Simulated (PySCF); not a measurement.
Isomers of C4H5NO, mass 83.037 u with the commonest isotopes. Method used: PySCF, PBE0-D3(BJ)/def2-SVP geometry optimisation, gas phase. One conformer each, none proved a minimum here; rigid rotors.

**Question.** Order these by rotational constant B, smallest first.
A. `C[C@@]1(C#N)CO1`
B. 5-methylisoxazole, `Cc1ccno1`
C. `NC1=COC=C1`

**Answer.** A (3245 MHz), C (3514 MHz), B (3597 MHz).

**Question.** Order these by radius of gyration √(Σ m r²/M), smallest first.
A. `C[C@@]1(C#N)CO1`
B. `Nc1ccoc1`
C. 5-methylisoxazole (`Cc1ccno1`)

**Answer.** C (1.525 Å), B (1.546 Å), A (1.632 Å).

**Question.** Order these by rotational constant C, smallest first.
A. `CC1=CC=NO1` (5-methylisoxazole)
B. `Nc1ccoc1`
C. `C(#N)[C@@]1(CO1)C`

**Answer.** C (2486 MHz), B (2549 MHz), A (2639 MHz).

```
         SMILES  point group  Ia (u·Å²)  Ib (u·Å²)  Ic (u·Å²)      κ  μa (D)  μb (D)  μc (D)
C[C@@]1(C#N)CO1           C1      83.47     155.75     203.33  -0.57    3.21    1.23    1.79
       Cc1ccno1           Cs      54.17     140.50     191.49  -0.71    2.04    2.43    0.00
       Nc1ccoc1            –      55.05     143.82     198.30  -0.71    1.48    0.44    1.10
```

Cost: 3 timed runs behind this (PBE0-D3(BJ)/def2-SVP geometry optimisation; inputs of 11 atoms) needed 15 to 34 s of wall time each, on one thread (processor not recorded).
